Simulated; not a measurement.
CH$_{4}$O$_{3}$, singlet: a trajectory.

Input (in.yaml):

```yaml
crystal:
  periodic: [false, false, false]
  atoms:
    - {symbol: H, position_ang: [-0.842975, -0.243039, 0.396417]}
    - {symbol: O, position_ang: [-0.643991, -1.156034, 0.058189]}
    - {symbol: C, position_ang: [0.468710, -1.099437, -0.641101]}
    - {symbol: H, position_ang: [0.737090, -2.087377, -1.040313]}
    - {symbol: O, position_ang: [1.132171, -0.109620, -0.837234]}
    - {symbol: H, position_ang: [0.181918, 1.353741, 0.070169]}
    - {symbol: O, position_ang: [-0.638345, 1.461924, 0.582517]}
    - {symbol: H, position_ang: [-0.394578, 1.879942, 1.411357]}
basis:
  gaussian: {orbitals: def2-SVP}
hamiltonian: {xc: pbe0, dispersion: d4}
md: {n_steps: 30, timestep: 0.75, temperature: 100, ensemble: nve, seed: 848, temp: 10, initial_velocities: maxwell_boltzmann}
```

Command:

```bash
dft run in.yaml --threads 2 --pin off --events-out ev --progress --plain --max-ram 4352MiB
```

The run's output:

```
Error: YAML parse error: error: line 15 column 79: unknown field `temp`, expected one of timestep, n_steps, ensemble, temperature, temperature_schedule, friction, pressure, stress_2d, fix_cell, beads, quantum_up_to, nose_hoover, initial_velocities, initial_site_velocities, seed, constraints, density_extrapolation, masses
  --> <input>:15:66
   |
13 | …rbitals: def2-SVP}
14 | …xc: pbe0, dispersion: d4}
15 | …30, timestep: 0.75, temperature: 100, ensemble: nve, seed: 848, temp: 10, initial_velocities: maxwell_boltzmann}
   |                                                                  ^ unknown field `temp`, expected one of timestep, n_steps, ensemble, temperature, temperature_schedule, friction, pressure, stress_2d, fix_cell, beads, quantum_up_to, nose_hoover, initial_velocities, initial_site_velocities, seed, constraints, density_extrapolation, masses
```

The run took about 0.05 s on 2 CPU threads (shared host).


The program refused the input. The block holds a key that the program does not know.